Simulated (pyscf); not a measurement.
# Four-centre exchange: H₃C–Al(F)–F + HCl -> CH₄ + F–Al(F)–Cl

Gas phase, singlet surface, charge 0. Bonds broken: C1–Al2, Cl8–H9. Bonds formed: C1–H9, Al2–Cl8. Structures and frequencies: ωB97X-D3(BJ)/def2-SVP in PySCF.

Transition state (Å):

```xyz
9

C      0.5216     0.3307     0.0406
Al    -1.3331    -0.3432    -0.3696
F     -1.4627    -1.9891    -0.5715
F     -2.5446     0.4680     0.4290
H      0.8437    -0.5313     0.6549
H      0.4273     1.2172     0.6875
H      1.3870     0.5038    -0.6253
Cl    -1.0589     0.5904    -2.5087
H     -0.0483     0.5815    -1.4646
```

One imaginary mode, 877i cm⁻¹; descent along it reached the two sides named, in the forms told below.

```tsv
bond	change	reactant side (Å)	saddle	product side
C1–Al2	breaks	1.938	2.015	2.498
Cl8–H9	breaks	1.289	1.453	2.7
C1–H9	forms	3.0	1.629	1.107
Al2–Cl8	forms	2.583	2.350	2.086
```

Electronic energies relative to the separated reactants (kcal/mol):

```
level                   barrier  reaction energy  reverse barrier
----------------------  -------  ---------------  ---------------
ωB97X-D3(BJ)/def2-TZVP      1.5            -36.4             37.9
PBE/def2-TZVP              -0.3            -33.8             33.5
r²SCAN/def2-TZVP           -1.7            -36.5             34.8
B3LYP-D3(BJ)/def2-TZVP      3.3            -35.3             38.6
PBE0-D3(BJ)/def2-TZVP      -0.1            -34.7             34.7
M06-2X/def2-TZVP            2.4            -35.3             37.7
ωB97M-D3(BJ)/def2-TZVP      4.2            -34.9             39.1
HF/def2-TZVP               18.5            -39.4             58.0
```

With ωB97M-D3(BJ)/def2-TZVP energies and thermal terms (ideal gas, 1 atm, RRHO with modes under 100 cm⁻¹ raised to 100, one conformer, R ln 2 for rigid chiral ones), in kcal/mol:

| T (K) | ΔH‡ | ΔG‡ | ΔH | ΔG |
|---|---|---|---|---|
| 298 | 3.3 | 13.8 | -32.9 | -31.7 |
| 600 | 3.3 | 24.5 | -33.7 | -30.1 |
| 900 | 3.6 | 35.0 | -34.4 | -28.2 |
| 1200 | 4.1 | 45.4 | -34.9 | -26.1 |

On the reactant side the descent ends in an adduct with a Al–Cl contact, 9.5 kcal/mol under the separated species and 11.1 kcal/mol under the saddle at ωB97X-D3(BJ)/def2-TZVP. On the product side the descent ends in a complex (not fully relaxed), 6.7 kcal/mol under the separated species and 44.5 kcal/mol under the saddle at ωB97X-D3(BJ)/def2-TZVP. At PBE, r²SCAN and (by only 0.1 kcal/mol) PBE0-D3(BJ) the saddle lies under the separated reactants, which points to a path from their complex (located at ωB97X-D3(BJ) alone). What is counted as formed (Al–Cl) is already present as a longer contact in the reactant adduct; forming that adduct is a step of its own. This is the saddle that the search found; another between the same sides may lie lower.
